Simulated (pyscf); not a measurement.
Two of the elementary routes open to `[CH3][SH]` + `[H]` [doublet] in the gas phase (doublet surface):
A. `[SH2]` + `[CH3]` [doublet] (C–S broken; H–S formed)
B. `[CH4]` + `[SH]` [doublet] (C–S broken; C–H formed)

Single points on ωB97X-D3(BJ)/def2-SVP structures (PySCF, gas phase). Correlated levels are frozen-core, on RHF or UHF. ΔMP2 is the change of the MP2 total energy from the triple- to the quadruple-zeta basis.

Q: Rank the routes by free-energy barrier at 298 K, lowest first, for CCSD(T)/def2-TZVPP + ΔMP2(QZVPP) energies (ideal gas, 1 atm, RRHO with modes under 100 cm⁻¹ raised to 100, one conformer, R ln 2 for rigid chiral ones).

A: A (9.6 kcal/mol), B (26.1 kcal/mol)

Route A is the fastest of these, ahead of the next by 16.5 kcal/mol. The most stable products are those of B (ΔG = -31.5 kcal/mol), whose barrier is 16.5 kcal/mol higher: the kinetic and the thermodynamic product differ. At 1200 K A is still the fastest. Only these two routes are compared, and hydrogen abstraction to CH₃S + H₂, which is also open, is not ranked here; each barrier is that of the saddle found, and lower ones may exist. The CCSD(T) − MP2 part came from the unnamed code, without density fitting, on the same reference. A UHF reference is spin-contaminated (<S²> up to 0.86), which harms MP2 most. Left out: orbital degeneracy and the spin-orbit lowering of SH.
